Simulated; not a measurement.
Geometry (Å), basis def2-QZVPPD:
```xyz
2

Si     0.00000     0.00000    -0.55023
O      0.00000     0.00000     0.96290
```

Output of a run of the program:

```
Functional definition: HF
integrals: 0.49 GiB planned
850 factors; integrals over basis functions are off by at most 8.0e-4 eV
mean field: 0.37 GiB planned
mean field evaluation 1: about -9874.3957 eV, gradient 6.4e1 eV
mean field evaluation 2: about -9874.3974 eV, gradient 6.4e1 eV
mean field evaluation 4: about -9889.3100 eV, gradient 1.1e1 eV
mean field evaluation 8: about -9890.2484 eV, gradient 1.5e0 eV
mean field evaluation 16: about -9890.5698 eV, gradient 1.9e-6 eV
mean field evaluation 32: about -9891.0638 eV, gradient 7.9e-6 eV
mean field evaluation 64: about -9890.5698 eV, gradient 1.8e-4 eV
mean field evaluation 96: about -9890.0709 eV, gradient 2.0e0 eV
mean field evaluation 128: about -9891.0327 eV, gradient 9.4e-1 eV
mean field evaluation 160: about -9891.0628 eV, gradient 7.2e-3 eV
mean field evaluation 192: about -9890.4483 eV, gradient 3.7e0 eV
mean field evaluation 224: about -9891.0628 eV, gradient 4.6e-4 eV
mean field evaluation 256: about -9885.3422 eV, gradient 1.4e1 eV
mean field evaluation 288: about -9886.4172 eV, gradient 6.7e0 eV
mean field evaluation 320: about -9891.0625 eV, gradient 1.4e-1 eV
mean field evaluation 352: about -9883.3812 eV, gradient 7.4e-1 eV
mean field evaluation 384: about -9884.0611 eV, gradient 4.5e-1 eV
mean field evaluation 416: about -9887.3261 eV, gradient 8.0e-4 eV
mean field evaluation 448: about -9883.0668 eV, gradient 6.0e0 eV
mean field evaluation 480: about -9882.6371 eV, gradient 6.0e-4 eV
mean field evaluation 512: about -9889.5995 eV, gradient 6.5e-1 eV
mean field evaluation 544: about -9889.7299 eV, gradient 1.1e0 eV
mean field evaluation 576: about -9889.5130 eV, gradient 9.3e-1 eV
mean field evaluation 608: about -9889.4983 eV, gradient 1.1e0 eV
mean field evaluation 640: about -9889.7606 eV, gradient 1.3e0 eV
mean field evaluation 672: about -9885.8325 eV, gradient 4.2e-3 eV
mean field evaluation 704: about -9883.8522 eV, gradient 2.2e1 eV
mean field evaluation 736: about -9885.4482 eV, gradient 1.3e-1 eV
mean field evaluation 768: about -9881.2804 eV, gradient 5.4e-4 eV
mean field evaluation 800: about -9880.7874 eV, gradient 3.8e-4 eV
mean field evaluation 832: about -9887.3822 eV, gradient 1.1e0 eV
mean field evaluation 864: about -9890.4201 eV, gradient 1.3e0 eV
mean field evaluation 896: about -9884.8510 eV, gradient 1.4e1 eV
mean field evaluation 928: about -9889.2452 eV, gradient 3.1e0 eV
mean field evaluation 960: about -9889.9778 eV, gradient 3.0e0 eV
mean field -9891.06379516 eV, -363.4898900682 hartree, gradient 2.9e-6 eV, S^2 0.785138; 15 other end points of the search recorded, 0 dependent functions left out
determinant -9891.06379516 eV, -363.4898900682 hartree, with singles and doubles -9899.02512100 eV, -363.7824633967 hartree
determinant -9891.06278231 eV, -363.4898528468 hartree, with singles and doubles -9899.02312235 eV, -363.7823899475 hartree
determinant -9890.56982214 eV, -363.4717368947 hartree, with singles and doubles -9899.31475422 eV, -363.7931072211 hartree
determinant -9891.06379516 eV, -363.4898900682 hartree, with singles and doubles -9898.87899480 eV, -363.7770933577 hartree
determinant -9891.06278231 eV, -363.4898528468 hartree, with singles and doubles -9898.88001341 eV, -363.7771307910 hartree
determinant -9890.56982214 eV, -363.4717368947 hartree, with singles and doubles -9899.23926208 eV, -363.7903329362 hartree
6 core orbitals not correlated
reference -9890.56982214 eV, -363.4717368947 hartree; 5, 4 occupied and 131, 132 virtual orbitals, 850 factors
second order -7.98684665 eV of doubles, -0.00000000 eV of singles
coupled cluster: 1.16 GiB planned
cycle   1  -8.66943790 eV  change    2.0e-6 eV  update   3.9e-6
perturbative correction -0.45081748 eV, -0.0165672368 hartree
Total energy: -9899.69007752 eV, -363.8069000979 hartree
```

Task: Write an input that produces this run.

Result: Several could match; the one computed here: 
```yaml
crystal:
  periodic: [false, false, false]
  atoms:
    - {symbol: Si, position_ang: [-0.00000000, -0.00000000, -0.55023073]}
    - {symbol: O, position_ang: [0.00000000, 0.00000000, 0.96290378]}
basis:
  gaussian:
    orbitals: def2-QZVPPD.json
total_charge: 1
magnetization: {spin_polarized: true, initial_magnetization: 1}
correlation: {method: ccsd_t, electrons: outside_noble_gas}
``` A basis named .json is the Basis Set Exchange file of that set.

Keys are those of the program.
